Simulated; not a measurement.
# H5SSi2: ladder of basis sets

How does the energy of H5SSi2 converge with the basis? Aim: a ladder of basis sets, for H5SSi2, run from a script.

Program: the Python package of the program. The levels of theory stand in the script. These are calculated values, not measurements.

## (1) The structure

Bond lengths: Si1–S2 2.080 Å, S2–Si3 2.110 Å, Si1–H4 1.486 Å, Si1–H5 1.482 Å, Si3–H6 1.489 Å, Si3–H7 1.460 Å, Si3–H8 1.540 Å. Angles: Si1–S2–Si3 93.6°, S2–Si1–H4 108.8°, S2–Si1–H5 111.2°, H4–Si1–H5 103.8°, S2–Si3–H6 109.8°, S2–Si3–H7 111.6°, S2–Si3–H8 110.4°, H6–Si3–H7 108.9°, H6–Si3–H8 106.8°, H7–Si3–H8 109.2°.

The script holds or builds the structure itself.

## (2) Script

File basis_h5ssi2.py:

```python
"""How the energy of H5SSi2 converges with the basis."""

import dft as az

GEOMETRY = """
Si   -1.20490    0.90730   -0.76790
S    -0.26840   -0.92990   -1.03640
Si    0.76430   -0.82340    0.80070
H    -2.13350    1.14180   -1.90430
H    -0.23540    2.02360   -0.86610
H     1.56570   -2.06260    1.00180
H    -0.15400   -0.66700    1.92500
H     1.75830    0.35300    0.79140
"""


def main() -> None:
    system = az.Crystal.molecule()
    for line in GEOMETRY.strip().splitlines():
        symbol, *xyz = line.split()
        system = system.atom(symbol, [float(v) for v in xyz])

    calculation = system.calculation()
    calculation = calculation.correlation("MP2")
    calculation = calculation.spin("collinear", total=1)

    energies = {}
    for basis in ["cc-pVDZ", "cc-pVTZ"]:
        r = calculation.basis(gaussian=basis).run().report
        size = r["n_frozen"] + r["n_occupied"][0] + r["n_virtual"][0]
        energies[basis] = (r["reference_energy_ev"] / 27.211386246, r["free_energy_ev"] / 27.211386246)
        print(f"{basis:14s} {size:4d} orbitals  reference {energies[basis][0]:14.6f} Ha  total {energies[basis][1]:14.6f} Ha")

    # two-point extrapolation: the basis-set error of the correlation energy falls as X^-3
    small, large = (energies[b][1] - energies[b][0] for b in ("cc-pVDZ", "cc-pVTZ"))
    limit = (3 ** 3 * large - 2 ** 3 * small) / (3 ** 3 - 2 ** 3)
    print(f"correlation energy: {small:.6f} and {large:.6f} Ha, extrapolated {limit:.6f} Ha")
    print(f"share caught by the larger set: {100 * large / limit:.1f} %")


if __name__ == "__main__":
    main()
```

## (3) What the engine is handed

The package turns the script's settings into the engine's input (first run):

```yaml
crystal:
  periodic: [false, false, false]
  atoms:
    - { symbol: Si, position_ang: [-1.2049, 0.9073, -0.7679] }
    - { symbol: S, position_ang: [-0.2684, -0.9299, -1.0364] }
    - { symbol: Si, position_ang: [0.7643, -0.8234, 0.8007] }
    - { symbol: H, position_ang: [-2.1335, 1.1418, -1.9043] }
    - { symbol: H, position_ang: [-0.2354, 2.0236, -0.8661] }
    - { symbol: H, position_ang: [1.5657, -2.0626, 1.0018] }
    - { symbol: H, position_ang: [-0.154, -0.667, 1.925] }
    - { symbol: H, position_ang: [1.7583, 0.353, 0.7914] }
basis:
  gaussian:
    orbitals: cc-pVDZ
magnetization:
  spin_polarized: true
  initial_magnetization: 1.0
correlation:
  method: mp2
```

## (4) Running it

Run with:

```console
python basis_h5ssi2.py
```

Log:

```text
cc-pVDZ          79 orbitals  reference    -978.303122 Ha  total    -978.624027 Ha
cc-pVTZ         172 orbitals  reference    -978.354377 Ha  total    -978.764336 Ha
correlation energy: -0.320906 and -0.409959 Ha, extrapolated -0.447456 Ha
share caught by the larger set: 91.6 %
```

Wall time 7.4 s (1 thread of Arm Neoverse V1, shared host); peak memory 0.43 GiB.

## (5) What changed from run to run

The engine's inputs for the other runs:

Run 2, against run 1:

```diff
@@ -14 +14 @@
-    orbitals: cc-pVDZ
+    orbitals: cc-pVTZ
```

## (6) The runs side by side

The 2 runs, in the order started:

```csv
run,basis,energy (eV),<S²>,iterations in all,CPU time (s)
1,cc-pVDZ,-26629.7164,0.75,11,1.4
2,cc-pVTZ,-26633.5344,0.76,11,5.4
```

Correlation energies (total less mean field):

```csv
basis,correlation (eV),share of the last,miss against the last (eV),CPU time (s)
cc-pVDZ,-8.732,78.3 %,+2.423,1.4
cc-pVTZ,-11.156,100.0 %,+0.000,5.4
```

## (7) Results

```
                       quantity         value
extrapolated correlation energy  -0.447456 Ha
                  runs compared             2
   correlation energy, last run    -11.156 eV
```

**Reading.** Against cc-pVDZ: cc-pVTZ -140.3 mHa. The last step alone is -140.31 mHa. From the first set to the last the time grows from 1.4 to 5.4 s. The drop along the ladder measures the basis error, and is no property of the molecule. The geometry is a force-field or estimated start, not a minimum of this method, and the last set is no limit. Much of the fall in a total is atomic energy, which cancels in bond and reaction energies. Inner cores stay frozen, so this is valence correlation. For Al to Cl the sets with a tight d function, cc-pV(X+d)Z, are usual. An extrapolation from small basis sets is rough.
